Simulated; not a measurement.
# Structure relaxation of Y3Ru

Method: DFT PBE, scalar-relativistic, plane waves, PAW. Cutoff 420 eV, Γ-centred k mesh, Gaussian smearing, no spin polarisation in the final step.

The start puts Y3Ru on the Cu3Au (L1_2) structure type (Pm-3m, No. 221), with Ru in place of Au, Y in place of Cu, at a guessed volume.

```yaml
crystal:
  lattice:
    - [4.73976, 0.00000, 0.00000]
    - [0.00000, 4.73976, 0.00000]
    - [0.00000, 0.00000, 4.73976]
  atoms:
    - { symbol: Y, position: [0.00000, 0.50000, 0.50000] }
    - { symbol: Y, position: [0.50000, 0.00000, 0.50000] }
    - { symbol: Y, position: [0.50000, 0.50000, 0.00000] }
    - { symbol: Ru, position: [0.00000, 0.00000, 0.00000] }
```

Cell and atoms relax at zero pressure; the relaxation can't lower the symmetry of the start.

Energies over the elements count from the elements' standard structures at the same level, with no empirical corrections.

Task: Describe the relaxed structure.

Result: It keeps Pm-3m (No. 221). The result has the Cu3Au (L1_2) structure. Conventional cell: a = 4.637 Å. Y has 4 Ru at 3.28 Å and 8 Y at 3.28 Å; Ru is coordinated by 12 Y at 3.28 Å.

```
Y Ru
1.0
     4.63664    0.00000    0.00000
     0.00000    4.63664    0.00000
     0.00000    0.00000    4.63664
Y Ru
3 1
Direct
  0.00000 0.50000 0.50000
  0.50000 0.00000 0.50000
  0.50000 0.50000 0.00000
  0.00000 0.00000 0.00000
```

Task: What are its volume, energy, density and gap?

Result: The volume per atom is 24.92 Å³, the density is 6.13 g/cm³ and the energy over the elements is 0.12 eV/atom. The gap on the 10×10×10 mesh is 0 eV (a metal).

The final run used a 10×10×10 mesh on its 4-atom cell and 0.10 eV smearing. For metals, differences of a few meV/atom aren't resolved. A structure relaxed within its symmetry needn't be a true minimum. The steps took about 70 core-seconds in all.

Cost: 3 runs of about 1.1 core-minutes in all, on Arm Neoverse V2 (shared hosts).